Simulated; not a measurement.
Saddle point of C$_{2}$H$_{5}$ClF (charge -1), closed shell ([C₂H₅F ([CH3][CH2][F]) + Cl]⁻ → [C₂H₅Cl ([CH3][CH2][Cl]) + F]⁻; bonds formed: C2–Cl4; bonds broken: F1–C2), PBE0-D4/def2-TZVPD structure:

F1  (-1.105, -1.771, 0.558)
C2  (-0.049, 0.009, 0.609)
C3  (0.109, 0.052, -0.873)
Cl4  (0.991, 1.832, 1.156)
H5  (0.595, -0.611, 1.202)
H6  (-0.971, 0.326, 1.060)
H7  (1.164, 0.033, -1.154)
H8  (-0.335, 0.959, -1.287)
H9  (-0.399, -0.829, -1.270)
(Å)

Energies are electronic, without zero-point energy. Barriers and step energies count from the start structure reached by relaxing down the imaginary mode; all methods use the PBE0-D4 structures, on which another method's saddle can fall below an end. Computed with an electronic-structure code (basis: def2-TZVPPD, with def2-QZVPPD for the basis limit); correlated methods freeze the cores. B3LYP uses VWN-RPA correlation. Extrapolation: Hartree–Fock as exp(−7.88 √X), correlation as X^−2.97.

| method | barrier (kJ/mol) | step energy (kJ/mol) |
| --- | --- | --- |
| SPW92 | 103.7 | 88.1 |
| PBE-D4 | ? | 88.5 |
| BLYP-D4 | 96.6 | 91.4 |
| r2SCAN-D4 | ? | 108.3 |
| B97M-V | 128.7 | 119.5 |
| PBE0-D4 | 132.2 | 108.9 |
| B3LYP-D4 | 122.1 | 108.1 |
| r2SCAN0-D4 | 138.7 | 120.7 |
| BHLYP-D4 | 149.6 | 129.6 |
| CAM-B3LYP-D4 | 136.7 | 114.4 |
| wB97X-V | 142.2 | 115.6 |
| wB97M-V | ? | 116.1 |
| B2PLYP | 127.8 | 108.6 |
| PBE-QIDH | 144.1 | 115.0 |
| RPA on PBE | 125.6 | 109.3 |
| HF | 187.1 | 167.7 |
| MP2 | 137.0 | 102.9 |
| CCSD | 150.3 | 121.7 |
| CCSD(T) | 136.9 | 112.4 |

(1) Fill in the withheld barriers. (To be estimated.)

The T1 diagnostic stays at or below 0.018.

Results:

(1) The calculation gives: PBE-D4 102.4; wB97M-V 137.3; r2SCAN-D4 116.1 kJ/mol. Each is the energy of the saddle less that of the start structure, by the same method.

For comparison, the barrier by CCSD(T) at an estimated basis limit (MP2 extrapolated from triple and quadruple zeta, plus CCSD(T) − MP2 in triple zeta) is 137.8 kJ/mol.

Labels in which every atom is bracketed show which atoms are joined, not bond orders.

For scale, one of the runs: CCSD(T)/def2-TZVPPD, 250 basis functions, launched by `dft run in.yaml --threads 4 --pin off --events-out ev --progress --plain --max-ram 9574MiB`. Time: 79 s of wall clock on 4 CPU threads of a Oxide Virtual Turin-like; the host was shared. Peak host memory: 5.4 GiB.
